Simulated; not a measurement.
Abridged output of a molecular run:

```
Functional definition: HF
920 factors; integrals over basis functions are off by at most 1.2e-3 eV
mean field evaluation 1: about -22685.7740 eV, gradient 2.7e1 eV
mean field evaluation 2: about -22685.7817 eV, gradient 2.7e1 eV
mean field evaluation 4: about -22687.9226 eV, gradient 3.1e0 eV
mean field evaluation 8: about -22687.9600 eV, gradient 1.5e-4 eV
mean field -22687.96001226 eV, -833.7671519990 hartree, gradient 2.2e-6 eV, S^2 0.000000; 0 other end points of the search recorded, 0 dependent functions left out
12 core orbitals not correlated: weight in the atoms' cores, before any rotation towards them, 1.000 or more for the frozen orbitals, at most 0.000 for the correlated occupied ones
reference -22687.96001226 eV, -833.7671519990 hartree; 13, 13 occupied and 69, 69 virtual orbitals, 920 factors
second order -15.41893503 eV of doubles, -0.00000000 eV of singles
cycle   1  -16.39866580 eV  change   -9.8e-1 eV  update   8.9e-2
cycle   2  -16.86777452 eV  change   -4.7e-1 eV  update   2.7e-2
cycle   3  -16.94041358 eV  change   -7.3e-2 eV  update   1.1e-2
cycle   4  -16.93844590 eV  change    2.0e-3 eV  update   3.0e-3
cycle   5  -16.93829834 eV  change    1.5e-4 eV  update   1.3e-3
cycle   6  -16.93814664 eV  change    1.5e-4 eV  update   4.4e-4
cycle   7  -16.93794639 eV  change    2.0e-4 eV  update   1.5e-4
cycle   8  -16.93793557 eV  change    1.1e-5 eV  update   4.9e-5
cycle   9  -16.93793749 eV  change   -1.9e-6 eV  update   1.7e-5
perturbative correction -0.51334124 eV, -0.0188649426 hartree
Total energy: -22705.41129099 eV, -834.4084746633 hartree
```

Its atoms:

Z-matrix (Å, degrees):
```
C
S 1 1.856
N 1 1.423 2 117.8
H 1 1.092 2 102.7 3 -121.6
H 1 1.090 2 107.5 3 124.5
P 2 2.099 1 98.2 3 -63.4
H 3 1.013 1 111.3 2 66.7
H 3 1.012 1 111.7 2 -54.5
H 6 1.418 2 99.0 1 133.8
H 6 1.419 2 99.1 1 -131.0
```

(1) Which basis set was used?
A. def2-TZVPP
B. cc-pV(Q+d)Z
C. def2-QZVPP
D. def2-SVP

(2) Write the keys of the input that set method, charge and spin (a neutral closed shell needs none for the last two).

Answers

(1) D. It gives 94 functions.

(2) 
```yaml
correlation: {method: ccsd_t}
```

Wall-clock times of runs on this molecule (10 atoms): CCSD(T)/def2-SVP single point, 4.5 s; CCSD(T)/def2-TZVPP single point, 2.3 min. They ran on 2 threads of Arm Neoverse V1. The hosts were shared, so the times are rough. The program was a development build.
